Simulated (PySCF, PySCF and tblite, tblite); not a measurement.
# C3H8FO+: a scan of pyramidal angle, part 2 of 4

PySCF and tblite. Atoms count from 0. The steps go on from the part before.

### Step 10. Shieldings, coordinate held at 29.1: PBE0/pcSseg-1

What the job is given:

```
{"job": {"kind": "nmr", "xc": "PBE0", "basis": "pcSseg-1", "every": 1, "pop": false}, "charge": 1, "multiplicity": 1}
C      1.290242    -0.583463    -0.044996
O      0.006934    -0.024629     0.392653
C     -0.122630     1.406582     0.099910
C     -1.141864    -0.807499    -0.053207
F     -1.704693    -1.275352     1.063286
H      1.815718    -0.916929     0.853408
H      1.155492    -1.433798    -0.710387
H      1.893473     0.166752    -0.550714
H     -0.173055     1.924386     1.060988
H     -1.028386     1.621945    -0.463113
H      0.734499     1.775781    -0.458417
H     -1.880032    -0.182897    -0.571298
H     -0.833791    -1.664460    -0.664786
```

What it wrote:

```text
coarse grid: 10392 points
cycle   1  E = -293.3984560816  dE =  7.993e-01  |g| = 5.522e-01  |ddm| = 2.795e+00
cycle   2  E = -293.3496008945  dE =  4.886e-02  |g| = 8.088e-01  |ddm| = 7.624e-01
cycle   3  E = -293.4546491729  dE = -1.050e-01  |g| = 7.763e-02  |ddm| = 4.361e-01
cycle   4  E = -293.4553747098  dE = -7.255e-04  |g| = 3.045e-02  |ddm| = 4.737e-02
cycle   5  E = -293.4555173054  dE = -1.426e-04  |g| = 1.116e-02  |ddm| = 1.833e-02
cycle   6  E = -293.4555374937  dE = -2.019e-05  |g| = 2.570e-03  |ddm| = 6.610e-03
cycle   7  E = -293.4555387738  dE = -1.280e-06  |g| = 2.632e-04  |ddm| = 1.694e-03
final grid: 99416 points
cycle   8  E = -293.5024075899  dE = -1.816e-05  |g| = 1.307e-02  |ddm| = 1.798e-02
cycle   9  E = -293.5023772363  dE =  3.035e-05  |g| = 1.897e-02  |ddm| = 1.382e-02
cycle  10  E = -293.5024373998  dE = -6.016e-05  |g| = 1.582e-03  |ddm| = 8.351e-03
cycle  11  E = -293.5024379585  dE = -5.587e-07  |g| = 1.916e-04  |ddm| = 1.095e-03
cycle  12  E = -293.5024379624  dE = -3.945e-09  |g| = 1.140e-04  |ddm| = 1.569e-04
cycle  13  E = -293.5024379642  dE = -1.774e-09  |g| = 1.270e-05  |ddm| = 5.298e-05
cycle  14  E = -293.5024379642  dE = -3.018e-11  |g| = 3.885e-06  |ddm| = 9.853e-06
converged SCF energy = -293.5024379642

GIAO shielding tensors (ppm)
atom      isotropic    diamagn.    paramagn.     s11        s22        s33       span
  0 C       97.003     247.918    -150.916     31.832     67.316    191.859    160.026
  1 O      281.078     401.053    -119.975    226.722    251.882    364.631    137.908
  2 C       96.755     247.935    -151.180     31.311     67.133    191.822    160.511
  3 C       51.150     241.408    -190.259     17.127     38.764     97.558     80.431
  4 F      302.218     467.889    -165.671    185.793    245.779    475.083    289.289
  5 H       25.684      27.890      -2.206     22.230     22.951     31.871      9.641
  6 H       26.688      29.337      -2.650     23.311     24.487     32.266      8.955
  7 H       26.916      29.473      -2.557     23.750     24.604     32.393      8.643
  8 H       25.674      27.901      -2.227     22.222     22.940     31.860      9.638
  9 H       26.695      29.329      -2.635     23.323     24.503     32.257      8.934
 10 H       26.898      29.491      -2.592     23.724     24.591     32.380      8.657
 11 H       25.234      28.351      -3.116     21.996     26.090     27.617      5.622
 12 H       25.245      28.329      -3.084     21.989     26.100     27.646      5.657
```

It took 9.2 s on 1 thread of Intel Xeon Platinum 8488C, shared host; peak memory 0.59 GiB.

In short: HOMO -15.46 eV, LUMO -4.61 eV.

### Step 11. Shieldings, coordinate held at 10.9: PBE0/pcSseg-1

What the job is given:

```
{"job": {"kind": "nmr", "xc": "PBE0", "basis": "pcSseg-1", "every": 1, "pop": false}, "charge": 1, "multiplicity": 1}
C      1.315225    -0.595698    -0.059993
O     -0.001892    -0.009741     0.119441
C     -0.131488     1.436983     0.087502
C     -1.159355    -0.820790    -0.080406
F     -1.583070    -1.202315     1.132815
H      1.715926    -0.876952     0.916343
H      1.246091    -1.478994    -0.694050
H      1.976492     0.128175    -0.533729
H     -0.175536     1.812945     1.112069
H     -1.041302     1.716845    -0.442455
H      0.724832     1.870463    -0.427075
H     -1.961520    -0.241706    -0.557298
H     -0.906651    -1.722623    -0.654169
```

What it wrote:

```text
coarse grid: 10392 points
cycle   1  E = -293.4129063579  dE =  8.168e-01  |g| = 5.346e-01  |ddm| = 2.794e+00
cycle   2  E = -293.3685753843  dE =  4.433e-02  |g| = 7.809e-01  |ddm| = 7.362e-01
cycle   3  E = -293.4655491210  dE = -9.697e-02  |g| = 7.037e-02  |ddm| = 4.145e-01
cycle   4  E = -293.4661244441  dE = -5.753e-04  |g| = 3.047e-02  |ddm| = 4.334e-02
cycle   5  E = -293.4662685373  dE = -1.441e-04  |g| = 9.496e-03  |ddm| = 1.738e-02
cycle   6  E = -293.4662834034  dE = -1.487e-05  |g| = 2.187e-03  |ddm| = 6.012e-03
cycle   7  E = -293.4662843493  dE = -9.458e-07  |g| = 1.977e-04  |ddm| = 1.445e-03
final grid: 99416 points
cycle   8  E = -293.5134368469  dE = -2.441e-05  |g| = 1.227e-02  |ddm| = 1.782e-02
cycle   9  E = -293.5134176968  dE =  1.915e-05  |g| = 1.658e-02  |ddm| = 1.257e-02
cycle  10  E = -293.5134635381  dE = -4.584e-05  |g| = 1.507e-03  |ddm| = 7.235e-03
cycle  11  E = -293.5134640369  dE = -4.987e-07  |g| = 1.845e-04  |ddm| = 1.027e-03
cycle  12  E = -293.5134640401  dE = -3.215e-09  |g| = 1.173e-04  |ddm| = 1.480e-04
cycle  13  E = -293.5134640420  dE = -1.882e-09  |g| = 1.031e-05  |ddm| = 5.447e-05
cycle  14  E = -293.5134640420  dE = -1.592e-11  |g| = 3.960e-06  |ddm| = 7.985e-06
converged SCF energy = -293.5134640420

GIAO shielding tensors (ppm)
atom      isotropic    diamagn.    paramagn.     s11        s22        s33       span
  0 C      104.369     247.669    -143.300     47.688     74.874    190.544    142.857
  1 O      290.409     404.770    -114.361    238.150    249.890    383.187    145.038
  2 C      104.244     247.668    -143.423     47.509     74.749    190.475    142.965
  3 C       62.483     240.956    -178.473     42.701     47.695     97.053     54.352
  4 F      316.414     469.468    -153.054    200.052    281.970    467.220    267.169
  5 H       26.004      28.287      -2.283     22.680     23.195     32.138      9.459
  6 H       26.793      29.030      -2.238     23.539     24.217     32.622      9.082
  7 H       26.927      29.151      -2.224     23.627     24.441     32.714      9.087
  8 H       26.003      28.287      -2.284     22.694     23.179     32.136      9.442
  9 H       26.792      29.017      -2.225     23.542     24.229     32.606      9.064
 10 H       26.917      29.155      -2.238     23.620     24.421     32.711      9.091
 11 H       25.368      28.037      -2.669     21.754     25.903     28.447      6.693
 12 H       25.371      28.030      -2.659     21.755     25.914     28.444      6.689
```

Run time: 9.1 s. Hardware: 1 thread of Intel Xeon Platinum 8488C, shared host; peak memory 0.59 GiB.

In short: HOMO -15.40 eV, LUMO -4.52 eV.

### Step 12. Shieldings, coordinate held at -13.1: PBE0/pcSseg-1

What the job is given:

```
{"job": {"kind": "nmr", "xc": "PBE0", "basis": "pcSseg-1", "every": 1, "pop": false}, "charge": 1, "multiplicity": 1}
C      1.305693    -0.597815    -0.071229
O     -0.004284     0.010606    -0.201893
C     -0.134170     1.428588     0.073048
C     -1.155786    -0.814784    -0.108103
F     -1.400519    -1.079735     1.187082
H      1.543172    -0.809462     0.974695
H      1.311924    -1.522571    -0.647226
H      2.039297     0.090510    -0.488000
H     -0.169302     1.623645     1.148111
H     -1.049941     1.785443    -0.396812
H      0.719981     1.937158    -0.371494
H     -2.020192    -0.279874    -0.523039
H     -0.965404    -1.763301    -0.627332
```

What it wrote:

```text
coarse grid: 10392 points
cycle   1  E = -293.4210880062  dE =  8.168e-01  |g| = 5.304e-01  |ddm| = 2.797e+00
cycle   2  E = -293.3793810315  dE =  4.171e-02  |g| = 7.661e-01  |ddm| = 7.197e-01
cycle   3  E = -293.4725628876  dE = -9.318e-02  |g| = 7.387e-02  |ddm| = 4.026e-01
cycle   4  E = -293.4732073964  dE = -6.445e-04  |g| = 3.118e-02  |ddm| = 4.549e-02
cycle   5  E = -293.4733596271  dE = -1.522e-04  |g| = 9.511e-03  |ddm| = 1.795e-02
cycle   6  E = -293.4733744603  dE = -1.483e-05  |g| = 2.146e-03  |ddm| = 5.905e-03
cycle   7  E = -293.4733753649  dE = -9.045e-07  |g| = 1.901e-04  |ddm| = 1.415e-03
final grid: 99416 points
cycle   8  E = -293.5212674631  dE = -2.892e-05  |g| = 1.281e-02  |ddm| = 1.923e-02
cycle   9  E = -293.5212468514  dE =  2.061e-05  |g| = 1.726e-02  |ddm| = 1.301e-02
cycle  10  E = -293.5212963533  dE = -4.950e-05  |g| = 1.488e-03  |ddm| = 7.490e-03
cycle  11  E = -293.5212968347  dE = -4.814e-07  |g| = 2.210e-04  |ddm| = 1.019e-03
cycle  12  E = -293.5212968398  dE = -5.117e-09  |g| = 1.207e-04  |ddm| = 1.579e-04
cycle  13  E = -293.5212968419  dE = -2.021e-09  |g| = 1.280e-05  |ddm| = 5.968e-05
cycle  14  E = -293.5212968419  dE = -2.944e-11  |g| = 3.740e-06  |ddm| = 8.957e-06
converged SCF energy = -293.5212968419

GIAO shielding tensors (ppm)
atom      isotropic    diamagn.    paramagn.     s11        s22        s33       span
  0 C      109.763     248.379    -138.615     59.801     80.918    188.571    128.770
  1 O      283.388     403.525    -120.137    236.962    249.913    363.288    126.326
  2 C      109.667     248.378    -138.711     59.593     80.878    188.530    128.937
  3 C       69.139     241.439    -172.300     53.593     58.405     95.417     41.823
  4 F      336.669     471.077    -134.408    230.393    311.521    468.094    237.701
  5 H       26.367      28.900      -2.533     23.035     23.897     32.169      9.134
  6 H       26.888      28.820      -1.933     23.598     24.040     33.025      9.428
  7 H       26.928      28.968      -2.040     23.430     24.467     32.886      9.455
  8 H       26.371      28.908      -2.537     23.054     23.883     32.176      9.123
  9 H       26.894      28.833      -1.939     23.609     24.053     33.019      9.410
 10 H       26.917      28.962      -2.045     23.421     24.444     32.887      9.467
 11 H       25.417      27.816      -2.399     21.558     25.439     29.254      7.696
 12 H       25.417      27.811      -2.394     21.562     25.436     29.253      7.691
```

It took 9.2 s on 1 thread of Intel Xeon Platinum 8488C, shared host; peak memory 0.59 GiB.

In short: HOMO -15.48 eV, LUMO -4.43 eV.

### Step 13. Shieldings, coordinate held at -31.5: PBE0/pcSseg-1

What the job is given:

```
{"job": {"kind": "nmr", "xc": "PBE0", "basis": "pcSseg-1", "every": 1, "pop": false}, "charge": 1, "multiplicity": 1}
C      1.259942    -0.576154    -0.084744
O     -0.000889     0.033924    -0.479784
C     -0.130583     1.381603     0.054221
C     -1.125975    -0.791219    -0.135724
F     -1.175699    -0.919021     1.197487
H      1.315851    -0.707020     0.997758
H      1.344621    -1.541612    -0.582540
H      2.066037     0.071121    -0.426302
H     -0.155514     1.374900     1.145742
H     -1.047728     1.819609    -0.338644
H      0.719863     1.962929    -0.298575
H     -2.046271    -0.304958    -0.484337
H     -0.992388    -1.782827    -0.587516
```

What it wrote:

```text
coarse grid: 10392 points
cycle   1  E = -293.4217290682  dE =  8.226e-01  |g| = 5.378e-01  |ddm| = 2.804e+00
cycle   2  E = -293.3832334634  dE =  3.850e-02  |g| = 7.536e-01  |ddm| = 6.951e-01
cycle   3  E = -293.4738918478  dE = -9.066e-02  |g| = 8.385e-02  |ddm| = 3.892e-01
cycle   4  E = -293.4747617709  dE = -8.699e-04  |g| = 3.158e-02  |ddm| = 5.128e-02
cycle   5  E = -293.4749194508  dE = -1.577e-04  |g| = 1.051e-02  |ddm| = 1.893e-02
cycle   6  E = -293.4749371254  dE = -1.767e-05  |g| = 2.427e-03  |ddm| = 6.082e-03
cycle   7  E = -293.4749382450  dE = -1.120e-06  |g| = 2.223e-04  |ddm| = 1.564e-03
final grid: 99416 points
cycle   8  E = -293.5217813307  dE = -2.696e-05  |g| = 1.297e-02  |ddm| = 1.972e-02
cycle   9  E = -293.5217549188  dE =  2.641e-05  |g| = 1.830e-02  |ddm| = 1.369e-02
cycle  10  E = -293.5218112675  dE = -5.635e-05  |g| = 1.635e-03  |ddm| = 8.055e-03
cycle  11  E = -293.5218118450  dE = -5.775e-07  |g| = 2.208e-04  |ddm| = 1.084e-03
cycle  12  E = -293.5218118499  dE = -4.978e-09  |g| = 1.228e-04  |ddm| = 1.577e-04
cycle  13  E = -293.5218118520  dE = -2.043e-09  |g| = 1.555e-05  |ddm| = 6.025e-05
cycle  14  E = -293.5218118520  dE = -4.525e-11  |g| = 3.383e-06  |ddm| = 1.115e-05
converged SCF energy = -293.5218118520

GIAO shielding tensors (ppm)
atom      isotropic    diamagn.    paramagn.     s11        s22        s33       span
  0 C      111.354     249.977    -138.622     63.474     83.599    186.990    123.515
  1 O      269.338     398.758    -129.420    235.287    248.513    324.213     88.927
  2 C      111.319     249.973    -138.654     63.482     83.571    186.905    123.424
  3 C       70.766     242.725    -171.959     57.439     61.160     93.699     36.260
  4 F      352.057     472.148    -120.091    258.049    321.317    476.805    218.756
  5 H       26.673      29.789      -3.116     23.159     24.825     32.035      8.876
  6 H       27.046      28.751      -1.705     23.642     23.965     33.530      9.888
  7 H       26.955      28.944      -1.989     23.417     24.582     32.866      9.449
  8 H       26.676      29.787      -3.110     23.170     24.822     32.038      8.868
  9 H       27.042      28.744      -1.702     23.639     23.966     33.520      9.881
 10 H       26.947      28.936      -1.989     23.409     24.574     32.858      9.449
 11 H       25.467      27.685      -2.219     21.691     24.867     29.843      8.152
 12 H       25.468      27.688      -2.220     21.696     24.867     29.842      8.146
```

It took 9.7 s on 1 thread of Intel Xeon Platinum 8488C, shared host; peak memory 0.59 GiB.

This run: HOMO -15.83 eV, LUMO -4.35 eV.

### Step 14. Couplings, coordinate held at 35.1: B3LYP/pcJ-1+6-31G*

What the job is given:

```
{"job": {"kind": "j", "xc": "B3LYP", "basis": {"default": "6-31G*", "H": "pcJ-1", "F": "pcJ-1"}, "nuclei": ["H", "F"], "every": 1, "pop": false}, "charge": 1, "multiplicity": 1}
C      1.271713    -0.572617    -0.035688
O     -0.003053    -0.034171     0.496554
C     -0.120893     1.393507     0.093339
C     -1.132283    -0.813537    -0.037846
F     -1.759886    -1.292156     1.044821
H      1.852180    -0.990920     0.811295
H      1.117161    -1.401201    -0.749337
H      1.875517     0.214554    -0.504625
H     -0.156992     1.967684     1.031134
H     -1.038823     1.606447    -0.458614
H      0.734447     1.742466    -0.498113
H     -1.841653    -0.173013    -0.579421
H     -0.791795    -1.661370    -0.647881
```

What it wrote:

```text
coarse grid: 10392 points
cycle   1  E = -293.8279606875  dE =  6.884e-01  |g| = 5.700e-01  |ddm| = 2.703e+00
cycle   2  E = -293.7554936133  dE =  7.247e-02  |g| = 9.136e-01  |ddm| = 8.733e-01
cycle   3  E = -293.8856939554  dE = -1.302e-01  |g| = 7.907e-02  |ddm| = 5.147e-01
cycle   4  E = -293.8864327677  dE = -7.388e-04  |g| = 3.458e-02  |ddm| = 5.537e-02
cycle   5  E = -293.8866191522  dE = -1.864e-04  |g| = 1.321e-02  |ddm| = 2.522e-02
cycle   6  E = -293.8866494562  dE = -3.030e-05  |g| = 3.139e-03  |ddm| = 9.375e-03
cycle   7  E = -293.8866515324  dE = -2.076e-06  |g| = 3.188e-04  |ddm| = 2.349e-03
final grid: 99416 points
cycle   8  E = -293.8633056972  dE = -5.992e-05  |g| = 7.892e-03  |ddm| = 1.581e-02
cycle   9  E = -293.8632942242  dE =  1.147e-05  |g| = 1.135e-02  |ddm| = 1.079e-02
cycle  10  E = -293.8633181698  dE = -2.395e-05  |g| = 1.223e-03  |ddm| = 6.336e-03
cycle  11  E = -293.8633184797  dE = -3.099e-07  |g| = 2.505e-04  |ddm| = 1.036e-03
cycle  12  E = -293.8633184895  dE = -9.742e-09  |g| = 1.481e-04  |ddm| = 2.245e-04
cycle  13  E = -293.8633184926  dE = -3.142e-09  |g| = 1.899e-05  |ddm| = 7.586e-05
cycle  14  E = -293.8633184927  dE = -6.423e-11  |g| = 4.501e-06  |ddm| = 1.356e-05
converged SCF energy = -293.8633184927

Indirect spin-spin couplings (Hz)
  i      j    bonds     total        FC       PSO       DSO        SD
  4 F    5 H    4     -0.946    -0.953     0.941    -0.682    -0.252
  4 F    6 H    4     -0.224    -0.355     1.300    -0.816    -0.353
  4 F    7 H    4      1.909     2.262     1.370    -1.752     0.028
  4 F    8 H    4     -0.725    -0.817     1.023    -0.705    -0.227
  4 F   10 H    4      1.399     1.786     1.360    -1.737    -0.010
  4 F   11 H    2     45.710    49.617     1.096    -1.271    -3.732
  4 F   12 H    2     45.571    49.239     1.260    -1.320    -3.608
  5 H    6 H    2    -17.298   -16.804     1.730    -2.224         -
  5 H    7 H    2    -16.196   -15.625     1.839    -2.410         -
  5 H    8 H    4     -0.412    -0.063     0.698    -1.047         -
  5 H    9 H    4     -0.592     0.100     1.493    -2.184         -
  5 H   10 H    4     -0.644    -0.279     0.815    -1.180         -
  5 H   11 H    4     -0.584     0.109     1.500    -2.193         -
  5 H   12 H    4     -0.486    -0.239     0.477    -0.724         -
  6 H    7 H    2    -13.683   -13.023     1.791    -2.450         -
  6 H    8 H    4     -0.910    -0.217     1.483    -2.177         -
  6 H    9 H    4      0.252     0.689     0.862    -1.299         -
  6 H   11 H    4      0.200     0.524     0.647    -0.971         -
  7 H    8 H    4     -0.530    -0.248     0.633    -0.914         -
  7 H   11 H    4      0.509     0.954     0.890    -1.335         -
  8 H    9 H    2    -17.019   -16.452     1.836    -2.403         -
  8 H   10 H    2    -15.674   -15.069     1.896    -2.502         -
  8 H   11 H    4     -0.566    -0.246     0.632    -0.952         -
  8 H   12 H    4     -0.341     0.354     1.525    -2.220         -
  9 H   10 H    2    -14.296   -13.667     1.802    -2.432         -
 10 H   12 H    4      0.302     0.730     0.852    -1.280         -
 11 H   12 H    2     -4.166    -3.570     1.545    -2.140         -
```

Run time: 15 s. Hardware: 1 thread of Intel Xeon Platinum 8488C, shared host; peak memory 0.74 GiB.

This run: HOMO -15.10 eV, LUMO -4.88 eV.

### Step 15. Couplings, coordinate held at -1.2: B3LYP/pcJ-1+6-31G*

What the job is given:

```
{"job": {"kind": "j", "xc": "B3LYP", "basis": {"default": "6-31G*", "H": "pcJ-1", "F": "pcJ-1"}, "nuclei": ["H", "F"], "every": 1, "pop": false}, "charge": 1, "multiplicity": 1}
C      1.316452    -0.600370    -0.065264
O     -0.004135    -0.001472    -0.041316
C     -0.134495     1.437587     0.081111
C     -1.160762    -0.820568    -0.093446
F     -1.505295    -1.146176     1.164094
H      1.640801    -0.849609     0.948177
H      1.284345    -1.503272    -0.674659
H      2.011541     0.108482    -0.512975
H     -0.175787     1.728709     1.133704
H     -1.046847     1.753782    -0.423924
H      0.721874     1.906941    -0.401063
H     -1.993817    -0.264272    -0.543816
H     -0.938891    -1.747619    -0.638839
```

What it wrote:

```text
coarse grid: 10392 points
cycle   1  E = -293.8569292637  dE =  7.738e-01  |g| = 5.437e-01  |ddm| = 2.715e+00
cycle   2  E = -293.7983849407  dE =  5.854e-02  |g| = 8.502e-01  |ddm| = 8.118e-01
cycle   3  E = -293.9080869833  dE = -1.097e-01  |g| = 7.080e-02  |ddm| = 4.651e-01
cycle   4  E = -293.9086312092  dE = -5.442e-04  |g| = 3.557e-02  |ddm| = 5.150e-02
cycle   5  E = -293.9088381586  dE = -2.069e-04  |g| = 9.408e-03  |ddm| = 2.385e-02
cycle   6  E = -293.9088536103  dE = -1.545e-05  |g| = 2.383e-03  |ddm| = 7.139e-03
cycle   7  E = -293.9088548259  dE = -1.216e-06  |g| = 1.993e-04  |ddm| = 1.758e-03
final grid: 99416 points
cycle   8  E = -293.8861115143  dE = -6.504e-05  |g| = 7.779e-03  |ddm| = 1.701e-02
cycle   9  E = -293.8861058670  dE =  5.647e-06  |g| = 9.838e-03  |ddm| = 1.050e-02
cycle  10  E = -293.8861243653  dE = -1.850e-05  |g| = 1.062e-03  |ddm| = 5.588e-03
cycle  11  E = -293.8861245556  dE = -1.903e-07  |g| = 1.754e-04  |ddm| = 7.413e-04
cycle  12  E = -293.8861245611  dE = -5.498e-09  |g| = 3.697e-05  |ddm| = 1.207e-04
cycle  13  E = -293.8861245614  dE = -2.842e-10  |g| = 1.116e-05  |ddm| = 3.073e-05
converged SCF energy = -293.8861245614

Indirect spin-spin couplings (Hz)
  i      j    bonds     total        FC       PSO       DSO        SD
  4 F    5 H    4      1.465     0.918     0.715     0.020    -0.189
  4 F    6 H    4      1.645     0.921     1.754    -0.732    -0.298
  4 F    7 H    4      0.863     0.905     1.625    -1.707     0.039
  4 F    8 H    4      1.470     0.927     0.711     0.017    -0.185
  4 F    9 H    4      1.652     0.910     1.741    -0.695    -0.305
  4 F   10 H    4      0.814     0.861     1.631    -1.712     0.033
  4 F   11 H    2     50.986    54.150     1.749    -1.298    -3.615
  4 F   12 H    2     50.791    53.951     1.746    -1.297    -3.609
  5 H    6 H    2    -13.069   -12.410     1.952    -2.612         -
  5 H    7 H    2    -12.947   -12.277     1.991    -2.661         -
  5 H    9 H    4     -0.751    -0.093     1.449    -2.108         -
  5 H   10 H    4     -0.201     0.102     0.646    -0.948         -
  5 H   11 H    4     -0.631     0.055     1.523    -2.210         -
  5 H   12 H    4     -0.262     0.015     0.516    -0.793         -
  6 H    7 H    2    -16.592   -15.908     1.896    -2.580         -
  6 H    8 H    4     -0.774    -0.114     1.450    -2.109         -
  6 H    9 H    4      0.771     1.335     1.260    -1.823         -
  6 H   10 H    4      0.188     0.650     0.985    -1.448         -
  6 H   12 H    4      0.224    -0.477    -1.627     2.328         -
  7 H    8 H    4     -0.178     0.108     0.609    -0.895         -
  7 H    9 H    4      0.182     0.654     1.006    -1.477         -
  7 H   10 H    4      0.270    -0.435    -1.487     2.191         -
  7 H   11 H    4      0.628     1.198     1.268    -1.839         -
  8 H    9 H    2    -13.212   -12.555     1.947    -2.604         -
  8 H   10 H    2    -12.786   -12.115     1.995    -2.667         -
  8 H   11 H    4     -0.285     0.006     0.550    -0.842         -
  8 H   12 H    4     -0.599     0.087     1.524    -2.210         -
  9 H   10 H    2    -16.585   -15.901     1.894    -2.578         -
  9 H   11 H    4      0.221    -0.485    -1.639     2.345         -
 10 H   12 H    4      0.595     1.165     1.266    -1.836         -
 11 H   12 H    2     -8.349    -7.740     1.615    -2.225         -
```

Wall time 15 s (1 thread of Intel Xeon Platinum 8488C, shared host); peak memory 0.75 GiB.

In short: HOMO -15.04 eV, LUMO -4.62 eV.

[end of part 2 of 4]
